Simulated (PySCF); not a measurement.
O3, singlet, at a GFN2-xTB geometry. Base run: SVWN5/def2-SV(P) in PySCF.

Geometry (Å):
```xyz
3

O     -0.0695     1.0733    -0.1888
O      0.0036    -0.0059     0.4098
O      0.0658    -1.0673    -0.2209
```
Charge 0, spin multiplicity 1.
All else is at PySCF's defaults.
Base energy -223.67891 Eh.

Each row names what was changed in the base input (with any setting that the change needs).

```tsv
change	ΔE vs base (eV)	<S^2>	SCF cycles	dipole (D)	outcome
base	0.00	0.000	9	0.55	converged
charge = 1; multiplicity = 4	14.25	3.754	11	-	converged
charge = 0; multiplicity = 3; reference = restricted open-shell	1.47	2.000	10	0.45	converged
charge = 2; multiplicity = 1	-	-	15	-	not converged
charge = 0; multiplicity = 5	10.33	6.005	10	0.47	converged
charge = 1; multiplicity = 2	12.51	0.751	10	-	converged
charge = 0; multiplicity = 3	1.44	2.002	10	0.45	converged
charge = -1; multiplicity = 2	-0.67	0.751	10	-	converged
reference = unrestricted	0.00	0.000	9	0.55	converged
```

Open shells are given as the SCF converged; they aren't shown to be the lowest states, and a large step between rows can be another state.

All states are at the same geometry, so the differences are vertical. Another spin state of an ion may lie lower. Anions depend strongly on diffuse functions, and one that lies above the neutral species isn't bound at this level. A row whose <S^2> is well above S(S+1) is a mixture of spin states.
